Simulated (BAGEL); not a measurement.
**HF/STO-3G (density fitting with cc-pvqz-jkfit) run of C4H6 (Bicyclo[1.1.0]butane)**

Aim: the vertical ionisation energy of C4H6 (Bicyclo[1.1.0]butane) at HF/STO-3G (density fitting with cc-pvqz-jkfit), from 2 runs. 

Program for the calculation: BAGEL 1.2.2.

### Step 1. The structure to begin with

The species is C4H6 (10 atoms), meant as a singlet with charge 0. SMILES: `C1C2CC12`. Geometry: relaxed at PBE0-D4/def2-TZVP.

Bond lengths: C1–C2 1.489 Å, C2–C3 1.489 Å, C1–C4 1.489 Å, C2–C4 1.478 Å, C3–C4 1.489 Å, C1–H5 1.086 Å, C1–H6 1.091 Å, C2–H7 1.078 Å, C3–H8 1.091 Å, C3–H9 1.086 Å, C4–H10 1.078 Å. Some angles: C1–C2–C3 98.3°, C1–C2–C4 60.3°, C3–C2–C4 60.3°, C2–C1–C4 59.5°, C2–C3–C4 59.5°, C1–C4–C2 60.3°, C1–C4–C3 98.3°, C2–C4–C3 60.3°, C1–C2–H7 130.1°, C3–C2–H7 130.1°.

### Step 2. The energy at HF/STO-3G (density fitting with cc-pvqz-jkfit)

The input, hf.json:

```json
{ "bagel": [

{
  "title": "molecule",
  "basis": "sto-3g",
  "df_basis": "cc-pvqz-jkfit",
  "angstrom": true,
  "geometry": [
    { "atom": "C", "xyz": [      -0.500360,       0.926240,      -0.506260 ] },
    { "atom": "C", "xyz": [      -0.480080,      -0.553570,      -0.339790 ] },
    { "atom": "C", "xyz": [       0.234320,      -0.614330,       0.965540 ] },
    { "atom": "C", "xyz": [       0.762290,       0.222750,      -0.147350 ] },
    { "atom": "H", "xyz": [      -0.581140,       1.306650,      -1.520300 ] },
    { "atom": "H", "xyz": [      -0.999060,       1.537560,       0.247130 ] },
    { "atom": "H", "xyz": [      -0.700790,      -1.335320,      -1.047900 ] },
    { "atom": "H", "xyz": [      -0.206710,      -0.123920,       1.834450 ] },
    { "atom": "H", "xyz": [       0.771970,      -1.530770,       1.190450 ] },
    { "atom": "H", "xyz": [       1.699560,       0.164700,      -0.675970 ] }
  ]
},

{ "title": "hf" },

{ "title": "print", "file": "orbitals.molden", "orbitals": true }

]}
```

Run with:

```
$ BAGEL_NUM_THREADS=1 BAGEL hf.json > hf.out
```

Output:

```text
* using 1 threads per process

  ===============================================================
  ===============================================================

  *** Geometry ***

  { "atom" : "C", "xyz" : [     -0.945543,      1.750340,     -0.956693 ] },
  { "atom" : "C", "xyz" : [     -0.907220,     -1.046096,     -0.642110 ] },
  { "atom" : "C", "xyz" : [      0.442801,     -1.160915,      1.824606 ] },
  { "atom" : "C", "xyz" : [      1.440519,      0.420936,     -0.278451 ] },
  { "atom" : "H", "xyz" : [     -1.098195,      2.469211,     -2.872951 ] },
  { "atom" : "H", "xyz" : [     -1.887950,      2.905567,      0.467008 ] },
  { "atom" : "H", "xyz" : [     -1.324301,     -2.523389,     -1.980244 ] },
  { "atom" : "H", "xyz" : [     -0.390625,     -0.234175,      3.466608 ] },
  { "atom" : "H", "xyz" : [      1.458812,     -2.892736,      2.249624 ] },
  { "atom" : "H", "xyz" : [      3.211703,      0.311238,     -1.277398 ] },

  Number of auxiliary basis functions:      730

  Since a DF basis is specified, we compute 2- and 3-index integrals:
    o Being stored without compression. Storage requirement is 0.004 GB

  Number of basis functions:       26
  Number of electrons      :       30

    * METHOD: MOLECULE                             0.52

  *** RHF ***

  === Nuclear Repulsion ===
   116.9673174099

      * DIIS with orbital gradients will be used.

  === RHF iteration (sto-3g) ===
      0       -152.97226533          0.00877956           0.03
      1       -152.99781616          0.00229679           0.03
      2       -152.99965406          0.00038569           0.03
      3       -152.99969322          0.00004670           0.03
      4       -152.99969379          0.00000942           0.03
      5       -152.99969383          0.00000144           0.03
      6       -152.99969383          0.00000032           0.03
      7       -152.99969383          0.00000004           0.03
      8       -152.99969383          0.00000001           0.03
      9       -152.99969383          0.00000000           0.03
    * SCF iteration converged.

    * Permanent dipole moment:
           (   -0.110840,     0.129990,     0.191393) a.u.

    * METHOD: HF                                   0.36

    * METHOD: PRINT                                0.00

  ===============================================================
```

It took 1.1 s on 1 thread of Arm Neoverse V2, shared host; peak memory 0.084 GiB.

### Step 3. The doublet cation at the same level

The input, job.json:

```json
{ "bagel": [

{
  "title": "molecule",
  "basis": "sto-3g",
  "df_basis": "cc-pvqz-jkfit",
  "angstrom": true,
  "geometry": [
    { "atom": "C", "xyz": [   -0.500360,    0.926240,   -0.506260 ] },
    { "atom": "C", "xyz": [   -0.480080,   -0.553570,   -0.339790 ] },
    { "atom": "C", "xyz": [    0.234320,   -0.614330,    0.965540 ] },
    { "atom": "C", "xyz": [    0.762290,    0.222750,   -0.147350 ] },
    { "atom": "H", "xyz": [   -0.581140,    1.306650,   -1.520300 ] },
    { "atom": "H", "xyz": [   -0.999060,    1.537560,    0.247130 ] },
    { "atom": "H", "xyz": [   -0.700790,   -1.335320,   -1.047900 ] },
    { "atom": "H", "xyz": [   -0.206710,   -0.123920,    1.834450 ] },
    { "atom": "H", "xyz": [    0.771970,   -1.530770,    1.190450 ] },
    { "atom": "H", "xyz": [    1.699560,    0.164700,   -0.675970 ] }
  ]
},
{ "title": "uhf", "charge": 1, "nopen": 1 },
{ "title": "print", "file": "orbitals.molden", "orbitals": true }

]}
```

Run with:

```
$ BAGEL_NUM_THREADS=1 BAGEL job.json > job.out
```

Output:

```text
* using 1 threads per process

  ===============================================================
  ===============================================================

  *** Geometry ***

  { "atom" : "C", "xyz" : [     -0.945543,      1.750340,     -0.956693 ] },
  { "atom" : "C", "xyz" : [     -0.907220,     -1.046096,     -0.642110 ] },
  { "atom" : "C", "xyz" : [      0.442801,     -1.160915,      1.824606 ] },
  { "atom" : "C", "xyz" : [      1.440519,      0.420936,     -0.278451 ] },
  { "atom" : "H", "xyz" : [     -1.098195,      2.469211,     -2.872951 ] },
  { "atom" : "H", "xyz" : [     -1.887950,      2.905567,      0.467008 ] },
  { "atom" : "H", "xyz" : [     -1.324301,     -2.523389,     -1.980244 ] },
  { "atom" : "H", "xyz" : [     -0.390625,     -0.234175,      3.466608 ] },
  { "atom" : "H", "xyz" : [      1.458812,     -2.892736,      2.249624 ] },
  { "atom" : "H", "xyz" : [      3.211703,      0.311238,     -1.277398 ] },

  Number of auxiliary basis functions:      730

  Since a DF basis is specified, we compute 2- and 3-index integrals:
    o Being stored without compression. Storage requirement is 0.004 GB

  Number of basis functions:       26
  Number of electrons      :       30

    * METHOD: MOLECULE                             0.53

  *** Open-shell HF ***

  === Nuclear Repulsion ===
   116.9673174099

      * DIIS with orbital gradients will be used.

  === UHF iteration (sto-3g) ===
      0       -152.65605094          0.03184939           0.06
      1       -152.72805521          0.00722061           0.06
      2       -152.73357388          0.00252067           0.06
      3       -152.73481779          0.00111636           0.06
      4       -152.73545523          0.00040322           0.06
      5       -152.73569966          0.00013316           0.06
      6       -152.73577150          0.00004297           0.06
      7       -152.73578918          0.00002223           0.06
      8       -152.73579706          0.00000903           0.06
      9       -152.73579814          0.00000299           0.06
     10       -152.73579819          0.00000079           0.06
     11       -152.73579820          0.00000031           0.06
     12       -152.73579820          0.00000013           0.06
     13       -152.73579820          0.00000005           0.06
     14       -152.73579820          0.00000001           0.06
     15       -152.73579820          0.00000000           0.06
    * SCF iteration converged.

    * S^2 (UHF) is 0.7962

    * Permanent dipole moment:
           (   -0.115393,     0.135284,     0.199205) a.u.

    * METHOD: UHF                                  0.98

    * METHOD: PRINT                                0.00

  ===============================================================
```

It took 1.7 s on 1 thread of Arm Neoverse V2, shared host; peak memory 0.084 GiB.

### Step 4. What came out

Level: HF/STO-3G (density fitting with cc-pvqz-jkfit).

| quantity | value |
| --- | --- |
| singlet C4H6: total energy | -152.99969 Eh |
| singlet C4H6: dipole moment | 0.65 D |
| singlet C4H6: HOMO energy | -8.42 eV |
| singlet C4H6: LUMO energy | 11.20 eV |
| singlet C4H6: HOMO–LUMO gap | 19.62 eV |
| doublet cation: total energy | -152.73580 Eh |
| doublet cation: ⟨S²⟩ | 0.796 |
| vertical ionisation energy (to the doublet cation) | 7.181 eV |

Removing an electron at fixed nuclei costs 7.18 eV (166 kcal/mol). The negative HOMO energy of the first species, 8.42 eV, lies 1.24 eV above that difference. In a minimal basis such a difference can be off by several eV, whatever the method.
